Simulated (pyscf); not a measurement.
7 gas-phase steps of one pattern: four-centre exchange on the singlet surface, Cl–H + Ge–N or Cl–H + N–Si or F–H + Ge–N or F–H + N–Si broken and Cl–Ge + H–N or Cl–Si + H–N or F–Ge + H–N or F–Si + H–N formed. Single points on ωB97X-D3(BJ)/def2-SVP structures (PySCF, gas phase). Electronic energies in eV, between the relaxed ends of the descent from the saddle (adducts or complexes of the species named), with the reactant end as zero; ΔE‡ and ΔE at ωB97X-D3(BJ)/def2-TZVP. Rows were drawn at random from the steps of this pattern with a verified saddle, stable references and a bound adduct at one end at least.

```json
[
 {"row": "1", "step": "H₂N–Si(=O)–Cl (SMILES N[Si](=O)Cl) + HCl (SMILES Cl) -> O=Si(Cl)–Cl (SMILES O=[Si](Cl)Cl) + NH₃ (SMILES N)", "ΔE": "-1.54", "ΔE‡": "?"},
 {"row": "2", "step": "HCl (SMILES Cl) + H₂N–Si:–Cl (SMILES N[Si]Cl) [singlet] -> Cl–Si:–Cl (SMILES Cl[Si]Cl) [singlet] + NH₃ (SMILES N)", "ΔE": "-1.20", "ΔE‡": "0.27"},
 {"row": "3", "step": "HF (SMILES F) + H₂N–SiH(F)–F (SMILES N[SiH](F)F) → F–SiH(F)–F (SMILES F[SiH](F)F) + NH₃ (SMILES N)", "ΔE": "-0.83", "ΔE‡": "0.56"},
 {"row": "4", "step": "HF (SMILES F) + H₂N–SiH₂–F (SMILES N[SiH2]F) → F–SiH₂–F (SMILES F[SiH2]F) + NH₃ (SMILES N)", "ΔE": "-0.37", "ΔE‡": "0.50"},
 {"row": "5", "step": "H₂N–GeH₃ (SMILES [NH2][GeH3]) + HF (SMILES F) → F–GeH₃ (SMILES [F][GeH3]) + NH₃ (SMILES N)", "ΔE": "-0.30", "ΔE‡": "0.68"},
 {"row": "6", "step": "HCl (SMILES Cl) + H₂N–Ge(Cl)(Cl)–Cl (SMILES [NH2][Ge]([Cl])([Cl])[Cl]) → Cl–Ge(Cl)(Cl)–Cl (SMILES [Cl][Ge]([Cl])([Cl])[Cl]) + NH₃ (SMILES N)", "ΔE": "-0.20", "ΔE‡": "0.49"},
 {"row": "7", "step": "HCl (SMILES Cl) + H₂N–Si(Cl)(Cl)–Cl (SMILES N[Si](Cl)(Cl)Cl) -> Cl–Si(Cl)(Cl)–Cl (SMILES Cl[Si](Cl)(Cl)Cl) + NH₃ (SMILES N)", "ΔE": "+0.14", "ΔE‡": "0.71"}
]
```

Task: Fit ΔE‡ = a + b·ΔE to the other rows and predict row 1.

Result: Over the 6 complete rows the means are -0.46 (ΔE) and 0.54 (ΔE‡); least squares gives b = 0.26 and a = 0.65 eV, with residuals of 0.09 eV (root mean square; largest 0.13, row 3). For row 1: 0.65 + 0.26 × (-1.54) = 0.25 eV, an extrapolation. The computed barrier is 0.23 eV, 0.02 under the line. The line catches the trend to lower barriers for more exothermic steps, but with six rows and this scatter so close a hit may be partly luck. Each barrier is that of the saddle found. Elements up to Kr have no core potential and no relativistic terms here.
